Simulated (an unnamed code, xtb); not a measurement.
## Relative energy of two isomers of C4H6F2

Structure I is `FC1(F)CCC1`, a singlet and structure II is `F[C@@H]1CC[C@H]1F`, a singlet. Both are isolated molecules in the gas phase, relaxed with B3LYP/def2-SVP.

Energies in hartree; the thermal terms are from GFN2-xTB frequencies at re-optimised GFN2-xTB minima (ideal gas, soft modes damped towards free rotors, one conformer each, 298.15 K, 1 atm) and include the zero-point energy:

|  | I | II |
| --- | --- | --- |
| E, CCSD(T)/def2-SVP | −354.532008 | −354.519814 |
| E, MP2/def2-SVP | −354.459426 | −354.447049 |
| E, MP2/def2-TZVPP | −355.128839 | −355.118228 |
| zero-point energy | 0.093020 | 0.093316 |
| H(298 K) − E | 0.099599 | 0.099798 |
| G(298 K) − E | 0.064278 | 0.064624 |

Question: Correct the CCSD(T) difference for the basis set by the MP2 change, then work out ΔE, ΔE₀, ΔH and ΔG for I → II in kJ/mol (1 Eh = 2625.50 kJ/mol) and the equilibrium ratio [II]/[I].

Answer: 1. Differences II − I: CCSD(T) +0.012194, MP2 in the small set +0.012377, MP2 in the large set +0.010611 Eh.
2. ΔE = +0.012194 + (+0.010611 − (+0.012377)) = +0.010428 Eh = +27.38 kJ/mol.
3. ΔE₀ = ΔE + ΔZPE = +0.010428 + (+0.000296) Eh = +28.16 kJ/mol.
4. ΔH = ΔE + (+0.000199) Eh = +27.90 kJ/mol.
5. ΔG = ΔE + (+0.000346) Eh = +28.29 kJ/mol, so ΔS = (ΔH − ΔG)/T = −1.3 J/(mol K).
6. kT = 0.9442 mEh, so K = [II]/[I] = exp(−ΔG/kT) = exp(−11.41) ≈ 1.1 × 10^−5.

Structure I is favoured at this temperature. An error of 4 kJ/mol in ΔG would change K by a factor of 5. Mirror images and further conformers aren't counted.

As drawn, both hold the same kinds of bond in the same numbers.

Other levels gave ΔE = +18.2 (GFN2-xTB); +36.2 (HF/STO-3G, GFN2-xTB geometries); +43.5 (r2SCAN-D4/def2-SVP, GFN2-xTB geometries); +34.4 (B3LYP/def2-SVP); +33.3 (HF/def2-SVP); +32.5 (MP2/def2-SVP); +32.0 (CCSD(T)/def2-SVP) kJ/mol. The correlated steps freeze 6 core orbitals. Programs: unnamed code, xtb 6.7.1.

Wall times with 12 atoms in the input: unnamed code (10 runs), 0.49 to 41 s each. They ran on 2 threads of Intel Xeon at 2.5 GHz (Skylake/Cascade Lake). The times give a sense of scale. The hosts were shared with other jobs. The unnamed code was a development build.
